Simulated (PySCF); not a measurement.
Gas-phase reaction: AlH(CH3)2 + C2H5OH + 6 CH → Al(CH3)2OH + 2 C4H6 (butadiene)

Computed with PySCF and rigid-rotor harmonic-oscillator thermochemistry at 1 bar. S°(298 K) at PBE0/def2-TZVP differs from the NASA 1993 table for C2H5OH (-11 J/mol/K); whether the harmonic model or the table's entry is off was not settled. † marks an energy on the PBE0/def2-TZVP geometry and frequencies; other levels use their own. 6-31G* has spherical d functions here. Open shells (unrestricted): CH (multiplicity 2, electronic degeneracy 4); the rest are closed-shell singlets. Spin-orbit splitting is ignored; it lowers the true energy and changes the entropy of CH. B3LYP is the form with VWN-RPA correlation. No R ln 2 is added for the mirror-image form of C2H5OH. Methyl groups turn as free rotors in AlH(CH3)2, Al(CH3)2OH. AlH(CH3)2, Al(CH3)2OH: computed as isolated molecules; such fragments, hydroxides, amides, oligomers or adducts are transient or little studied in the gas. The harmonic model lacks anharmonicity and excited electronic states, which grow with temperature; levels with a mode under 35 cm⁻¹ are left out. Internal rotation in C2H5OH, C4H6 (butadiene) is treated as a harmonic vibration of one conformer, which makes the entropy rough. Warning, spin contamination: CH (B3LYP/def2-TZVP†, BLYP/def2-TZVP†, PBE/def2-TZVP†, PBE0/def2-SVP†).

ΔH° and ΔS° at 298 K: B3LYP/6-31G* -3460 kJ, -780 J/K; B3LYP/def2-TZVP† -3438 kJ, -779 J/K; BLYP/def2-TZVP† -3433 kJ, -779 J/K; PBE/def2-TZVP† -3633 kJ, -779 J/K; PBE0/def2-SVP† -3615 kJ, -779 J/K.

Q: With the heat capacities included, give log10 K (1 bar) at 1200, 1400, 1600, 2000, 2500 K from B3LYP/6-31G*, B3LYP/def2-TZVP†, BLYP/def2-TZVP†, PBE/def2-TZVP†, PBE0/def2-SVP†.

A: 
```json
[
 {"T (K)": "1200", "B3LYP/6-31G*": "108.9", "B3LYP/def2-TZVP†": "108.0", "BLYP/def2-TZVP†": "107.7", "PBE/def2-TZVP†": "116.5", "PBE0/def2-SVP†": "115.7"},
 {"T (K)": "1400", "B3LYP/6-31G*": "87.4", "B3LYP/def2-TZVP†": "86.6", "BLYP/def2-TZVP†": "86.4", "PBE/def2-TZVP†": "93.9", "PBE0/def2-SVP†": "93.2"},
 {"T (K)": "1600", "B3LYP/6-31G*": "71.3", "B3LYP/def2-TZVP†": "70.6", "BLYP/def2-TZVP†": "70.4", "PBE/def2-TZVP†": "77.0", "PBE0/def2-SVP†": "76.3"},
 {"T (K)": "2000", "B3LYP/6-31G*": "48.8", "B3LYP/def2-TZVP†": "48.3", "BLYP/def2-TZVP†": "48.1", "PBE/def2-TZVP†": "53.3", "PBE0/def2-SVP†": "52.9"},
 {"T (K)": "2500", "B3LYP/6-31G*": "30.9", "B3LYP/def2-TZVP†": "30.5", "BLYP/def2-TZVP†": "30.4", "PBE/def2-TZVP†": "34.6", "PBE0/def2-SVP†": "34.2"}
]
```
